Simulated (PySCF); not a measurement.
Consider chlorine fluoride, `FCl` (ClF). Non-hydrogen atoms are numbered in `[F:1][Cl:2]`.

These are calculated values, PBE0-D3(BJ)/ma-def2-TZVP in PySCF (grid level 2) at geometries from PBE0-D3(BJ)/ma-def2-SVP. The prefix ma- adds one diffuse s and one diffuse p function on all atoms but H. Thermal corrections: PBE0-D3(BJ)/ma-def2-SVP frequencies, unscaled, ideal gas at 298.15 K and 1 bar, quasi-RRHO entropy.

(1) What are the vertical and the adiabatic ionisation energy for forming the radical cation?

(2) Where does the unpaired spin of the relaxed radical cation sit?

(3) How far is −ε(HOMO) from the vertical value by ΔSCF?

Answers

(1) 12.74 eV vertical and 12.51 eV adiabatic, the latter with zero-point energy.

(2) Cl2 (chlorine) 0.79, F1 (fluorine) 0.21 (intrinsic atomic orbital populations).

(3) −ε(HOMO) = 9.56 eV, which is 3.18 eV below the ΔSCF value.

Note: spin-orbit coupling is left out of the energies, which matters for open shells on the heavier atoms.

---

Consider diethyl ether, `CCOCC` (C4H10O). Numbering: `[CH3:1][CH2:2][O:3][CH2:4][CH3:5]`

Energies: B3LYP-D3(BJ)/ma-def2-TZVP (PySCF, density fitting, integration grid level 2) on PBE0-D3(BJ)/def2-SVP structures. Zero-point and thermal terms (298.15 K, 1 bar) come from unscaled PBE0-D3(BJ)/def2-SVP harmonic frequencies, with soft modes damped to free rotors in the entropy.

What are the vertical and the adiabatic ionisation energy for forming the radical cation?

9.51 eV vertical and 9.16 eV adiabatic, the latter with zero-point energy.

Where does the unpaired spin of the relaxed radical cation sit?

O3 (ether oxygen) 0.64, H (on C4) 0.10, H (on C2) 0.09 (intrinsic atomic orbital populations).

How far is −ε(HOMO) from the vertical value by ΔSCF?

−ε(HOMO) = 7.10 eV, which is 2.41 eV below the ΔSCF value.

---

Consider `O[SiH2][AsH2]` (AsH5OSi). Non-hydrogen atoms are numbered in `[OH:1][SiH2:2][AsH2:3]`.

Computed at B3LYP-D3(BJ)/ma-def2-TZVP // B3LYP/6-31G* with PySCF (density fitting, grid level 2). Thermal corrections: B3LYP/6-31G* frequencies, unscaled, ideal gas at 298.15 K and 1 bar, quasi-RRHO entropy.

Q: What are the vertical and the adiabatic ionisation energy for forming the radical cation?

A: 9.45 eV vertical and 8.71 eV adiabatic, the latter with zero-point energy.

Q: Where does the unpaired spin of the relaxed radical cation sit?

A: As3 (arsenic) 0.93 (intrinsic atomic orbital populations).

Q: How far is −ε(HOMO) from the vertical value by ΔSCF?

A: −ε(HOMO) = 7.16 eV, which is 2.29 eV below the ΔSCF value.

Caveats: spin-orbit coupling is left out of the energies, which matters for open shells on the heavier atoms; atoms from Ga to Kr are treated without relativity.

Timing: 3 timed runs behind this (inputs of 2 to 15 atoms) took 37 s to 25 min of wall time each, on one thread of Arm Neoverse N1. The hosts were shared, so the times are rough.
